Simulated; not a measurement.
Program: an electronic-structure code.

Input file:

```yaml
crystal:
  periodic: [false, false, false]
  atoms:
    - { symbol: C, position_ang: [-0.476316, 0.788254, -0.916591] }
    - { symbol: C, position_ang: [-0.4477, -0.44995, -0.028196] }
    - { symbol: C, position_ang: [0.72156, -0.525695, 0.962087] }
    - { symbol: S, position_ang: [-1.506076, -1.67388, -0.204979] }
    - { symbol: H, position_ang: [-1.416506, 1.367097, -0.744957] }
    - { symbol: H, position_ang: [0.41646, 1.3993, -0.577864] }
    - { symbol: H, position_ang: [-0.356236, 0.571638, -1.939661] }
    - { symbol: H, position_ang: [0.473307, 0.043846, 1.868766] }
    - { symbol: H, position_ang: [0.929547, -1.565695, 1.19279] }
    - { symbol: H, position_ang: [1.578157, -0.040314, 0.470484] }
basis:
  gaussian: { orbitals: STO-3G }
hamiltonian:
  xc: pbe0
  dispersion: d4
md:
  timestep: 0.5
  n_steps: 25
  ensemble: nve
  temperature: 500.0
  initial_velocities: maxwell_boltzmann
  seed: 953646
  dt: 0.5
scf:
  lower_state_search: "off"
```

Run as:

```bash
$ dft run input.yaml --threads 1 --pin off --max-ram 2048MiB --backend cpu --events-out ev --progress --plain --runs-dir out
```

**Question.** Does this input run?

**Answer.** The program refused the input.

```
Error: YAML parse error: error: line 26 column 3: unknown field `dt`, expected one of timestep, n_steps, ensemble, temperature, temperature_schedule, friction, pressure, stress_2d, fix_cell, beads, quantum_up_to, nose_hoover, initial_velocities, initial_site_velocities, seed, constraints, density_extrapolation, masses
  --> <input>:26:3
   |
24 |   initial_velocities: maxwell_boltzmann
25 |   seed: 953646
26 |   dt: 0.5
   |   ^ unknown field `dt`, expected one of timestep, n_steps, ensemble, temperature, temperature_schedule, friction, pressure, stress_2d, fix_cell, beads, quantum_up_to, nose_hoover, initial_velocities, initial_site_velocities, seed, constraints, density_extrapolation, masses
27 | scf:
28 |   lower_state_search: "off"
```

Timing: the PBE0-D4/STO-3G dynamics run behind this (10 atoms in its input) lasted 0.16 s of wall time on one thread of Intel Xeon at 2.5 GHz (Skylake/Cascade Lake). The host was shared with other jobs. The program was a development build.
